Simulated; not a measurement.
# H3N: interaction energy of a dimer with the counterpoise correction in Python

How strongly do two molecules of H3N bind, and how much of that is basis error? A script is to give the interaction energy of a dimer with the counterpoise correction; the system is H3N.

Computed with an electronic-structure code, driven from Python. Level of theory: r2SCAN/aug-cc-pVDZ.

**1. The system**

Bond lengths: N1–H2 1.013 Å, N1–H3 1.013 Å, N1–H4 1.013 Å. Angles: H2–N1–H3 107.7°, H2–N1–H4 107.7°, H3–N1–H4 107.7°.

The script holds or builds the structure itself.

**2. The code**

Input file dimer.py:

```python
"""Binding of a H3N dimer at a trial geometry."""

import dft as az

FIRST = [
    ("N", (-0.0682, 0.2428, 0.1081)),
    ("H", (0.4919, -0.3005, 0.7534)),
    ("H", (-0.892, -0.3006, -0.1184)),
    ("H", (0.4682, 0.3583, -0.7431)),
]
SECOND = [
    ("N", (1.5839, 0.8862, 2.1453)),
    ("H", (2.2062, 0.9473, 2.9417)),
    ("H", (1.9245, 1.5257, 1.4379)),
    ("H", (0.672, 1.2121, 2.4416)),
]

def energy(atoms, ghosts=()):
    molecule = az.Crystal.molecule()
    for symbol, xyz in atoms:
        molecule = molecule.atom(symbol, xyz)
    calc = (
        molecule.calculation()
        .basis(gaussian="aug-cc-pVDZ")
        .functional("r2scan")
    )
    deck = calc.input()
    if ghosts:
        deck = deck.set(az.key.basis.gaussian.ghost_atoms, [{"symbol": s, "position_ang": list(xyz)} for s, xyz in ghosts])
    return az.Session.from_dict(deck).plan().execute().report["free_energy_ev"]

# monomers in their own basis and in the basis of the dimer
both = energy(FIRST + SECOND)
alone = energy(FIRST) + energy(SECOND)
ghosted = energy(FIRST, SECOND) + energy(SECOND, FIRST)
print(f"dimer {both:.6f} eV")
print(f"interaction, uncorrected   {23.060548 * (both - alone):8.3f} kcal/mol")
print(f"interaction, counterpoise  {23.060548 * (both - ghosted):8.3f} kcal/mol")
print(f"basis-set superposition    {23.060548 * (alone - ghosted):8.3f} kcal/mol")
```

**3. The run**

Started as:

```console
$ python dimer.py
```

Output:

```text
dimer -3076.645891 eV
interaction, uncorrected     -0.624 kcal/mol
interaction, counterpoise    -0.053 kcal/mol
basis-set superposition       0.570 kcal/mol
```

Run time: 8.5 s. Hardware: 1 thread of Arm Neoverse V2, shared host; peak memory 0.18 GiB.

**4. The runs side by side**

From the records of these 5 runs:

```csv
run,system,ghost atoms,energy (eV),SCF cycles,CPU time (s)
1,H6N2,not set,-3076.6459,15,2.4
2,H3N,not set,-1538.3094,13,0.74
3,H3N,not set,-1538.3094,13,0.74
4,H3N,a list of 4,-1538.3192,14,2
5,H3N,a list of 4,-1538.3244,14,2.1
```

Totals carry meaning only in balanced differences at one level of theory.

**5. Results**

| quantity | value |
| --- | --- |
| interaction energy, uncorrected | -0.624 kcal/mol |
| interaction energy, counterpoise | -0.053 kcal/mol |
| runs compared | 5 |

In words: The counterpoise correction takes away 92 % of the apparent binding. Uncorrected it is -0.624 kcal/mol, with the counterpoise correction -0.053 kcal/mol; the difference, 0.57 kcal/mol, is the superposition error. What to keep in mind:
- The dimer is a generated trial pose of unrelaxed monomers, not a minimum, so the figure is no binding energy, and the basis set is small.
- This level lacks the dispersion part of the attraction (electrostatics and induction are there), which can decide the sign where the interaction is weak.
